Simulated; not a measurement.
Reactions of C$_{6}$H$_{8}$ (`C1CC2=C1CC2`).

Gas-phase electronic energies from the program, PBE0-D4/def2-TZVP geometries. CCSD(T)/CBS adds triple-zeta CCSD(T) − MP2 to the extrapolated MP2 energy (def2 sets, frozen cores). This one scheme is used for every species, atoms too. DFT in def2-TZVPP. No spin–orbit coupling; open shells (•) take unrestricted orbitals. Spin–orbit coupling would lower the free atoms: a little for C.

```json
{"reaction": "`C1CC2=C1CC2` → `CC=C=C=CC`", "CCSD(T)/CBS(def2) (eV)": "-1.20"}
{"reaction": "`C1CC2=C1CC2` → `CC1C=CC=C1`", "CCSD(T)/CBS(def2) (eV)": "?"}
{"reaction": "`C1CC2=C1CC2` → `C1=C[C@H]2C[C@H]2C1`", "CCSD(T)/CBS(def2) (eV)": "-2.37"}
{"reaction": "`C1CC2=C1CC2` → 6 C• + 8 H•", "CCSD(T)/CBS(def2) (eV)": "61.06"}
```

Q: Fill in the missing values. (Estimate.)

A: The calculation gave: `C1CC2=C1CC2` → `CC1C=CC=C1`: -2.81 eV.

Largest T1 diagnostic: 0.013, for `CC=C=C=CC`.

Wall times of runs on species here: CCSD(T)/def2-TZVPP single point (4 runs), 16 s to 24 min each. They ran on 2 to 4 threads of various AMD EPYC, Arm Neoverse and Intel Xeon processors, plus one NVIDIA H100 GPU for one of the runs. Shared hosts and GPUs; development build.
